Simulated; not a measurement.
A nudged elastic band was laid between two geometries of H3P + H4OSi (10 atoms, charge 0, multiplicity 1).

Theory: RKS BHLYP-D4/def2-SVP.

```json
{"movable images": "5", "climbing image": "yes", "spring": "5.0 eV/Å²", "optimiser": "quadratic models (default)", "start path": "through a guess of the saddle point", "force threshold": "0.03 eV/Å", "iteration limit": "60", "end points": "relaxed"}
```

Initial state:

```xyz
10
Properties=species:S:1:pos:R:3
Si -0.325 0.231 -0.132
H -0.239 0.393 1.340
H 1.024 0.261 -0.725
H -1.125 1.359 -0.669
O -0.994 -1.228 -0.544
H -1.862 -1.449 -0.219
P 1.891 -2.906 1.394
H 0.702 -2.708 0.650
H 2.693 -2.179 0.479
H 1.665 -1.789 2.237
```

Final state:

```xyz
10
Properties=species:S:1:pos:R:3
Si 0.294 -0.425 -0.604
H -0.031 -0.064 3.002
H 0.874 0.216 -1.798
H -0.082 0.608 0.392
O -1.034 -1.260 -1.133
H -1.558 -1.742 -0.501
P 1.899 -1.692 0.357
H 1.016 -2.345 1.254
H 1.842 -2.711 -0.626
H 0.211 -0.602 3.471
```

What changes between the two ends?

Bonds broken: Si1–H2, P7–H10. Bonds formed: Si1–P7, H2–H10. H3P + H4OSi becomes H2 + H5OPSi.

What energy profile does the band end with?

It converged. The highest image is number 3 of 0 to 6, 2.98 eV above the first end and 2.78 eV above the last; the last end lies 0.20 eV above the first. The profile has 2 maxima (images 1, 3) with wells between them (image 2): this band takes more than one step, which may be the mechanism or a detour left from its start path. A structure lower than the last end lies on the path between it and the top, so the climb from that side starts below the end, which may itself be a saddle point or a shallow side well. Neighbouring images differ by up to 3.0 eV, so the band resolves the path poorly. A vibrational analysis at the climbing image gives one clearly imaginary mode, 1384i cm⁻¹: a first-order saddle point. The orbitals stay closed-shell, which can raise the energy where a bond breaks towards radicals; this wasn't checked here.

| image | path coordinate (Å) | energy (eV) | Si1–H2 (Å) | P7–H10 (Å) | Si1–P7 (Å) |
| --- | --- | --- | --- | --- | --- |
| 0 | 0.00 | 0.00 | 1.48 | 1.42 | 4.13 |
| 1 | 2.75 | 0.03 | 1.48 | 1.42 | 4.43 |
| 2 | 5.50 | 0.01 | 1.48 | 1.42 | 4.28 |
| 3 | 8.26 | 2.98 | 1.71 | 1.85 | 2.81 |
| 4 | 10.51 | 0.22 | 3.07 | 2.89 | 2.27 |
| 5 | 12.77 | 0.19 | 4.26 | 3.12 | 2.26 |
| 6 | 15.03 | 0.20 | 3.64 | 3.71 | 2.26 |

What is the geometry of the highest image?


```xyz
10
Properties=species:S:1:pos:R:3
Si -0.055 -0.129 0.109
H 0.470 0.430 1.639
H 1.138 0.436 -0.532
H -1.186 0.795 0.314
O -0.857 -1.296 -0.732
H -0.381 -2.088 -0.970
P 1.435 -2.205 1.269
H 0.287 -3.034 1.233
H 1.807 -2.430 -0.079
H 0.773 -0.497 1.561
```

The band took 31 iterations and roughly 7 core-minutes.

Run time: 3.8 min on 2 threads of Arm Neoverse V1, on a shared host, peak memory 0.17 GiB.
